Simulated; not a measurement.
The pair A = HF (SMILES F) (first 2 atoms), B = CH4 (SMILES C); geometry from B3LYP-D3(BJ)/def2-TZVP.
(charge 0, multiplicity 1):
```xyz
7

F     -0.30931    -0.02403    -0.31729
H     -0.24904    -0.01130     0.60756
C     -0.04126    -0.03220     2.89107
H     -0.24454     0.98417     2.55128
H      0.03616    -0.02558     3.97673
H     -0.85613    -0.69794     2.60418
H      0.90164    -0.38841     2.47512
```

Correlated levels freeze the cores. MP2 and its Hartree–Fock in aug-cc-pVQZ are density fitted.

The values were computed with an electronic-structure code. Each number belongs to the level named beside it.

The counterpoise-corrected interaction energy is E(AB) − E(A in the pair's basis) − E(B in the pair's basis). Total energies (hartree):

| level | AB | A in the pair's basis | B in the pair's basis |
|---|---|---|---|
| HF/aug-cc-pVTZ | -140.2744326 | -100.0606141 | -40.2134545 |
| MP2/aug-cc-pVTZ | -140.7582065 | -100.3412561 | -40.4145154 |
| HF/aug-cc-pVQZ | -140.2844572 | -100.0680255 | -40.2160785 |
| MP2/aug-cc-pVQZ | -140.7996542 | -100.3698190 | -40.4272881 |
| CCSD(T)/aug-cc-pVTZ | -140.7934908 | -100.3499606 | -40.4410068 |

**Question.** Work out the counterpoise-corrected interaction energy at the basis-set limit: extrapolate the MP2 correlation part as X⁻³, take Hartree–Fock from the larger set, and add the CCSD(T) − MP2 difference of aug-cc-pVTZ.

**Answer.** 
1. Differences (1 hartree = 627.509 kcal/mol): HF/aug-cc-pVTZ -0.228; MP2/aug-cc-pVTZ -1.528; HF/aug-cc-pVQZ -0.222; MP2/aug-cc-pVQZ -1.598; CCSD(T)/aug-cc-pVTZ -1.583.
2. Correlation parts, MP2 less HF: -1.300 in aug-cc-pVTZ (X = 3), -1.377 in aug-cc-pVQZ (X = 4).
3. Limit (4³·(-1.377) − 3³·(-1.300))/(4³ − 3³) = -1.433; with HF/aug-cc-pVQZ it gives -1.655.
4. CCSD(T) less MP2 in aug-cc-pVTZ: -0.056.
Result: -1.71 kcal/mol, against -1.53 at MP2/aug-cc-pVTZ. It is an estimate of this method's limit, not of the exact value.
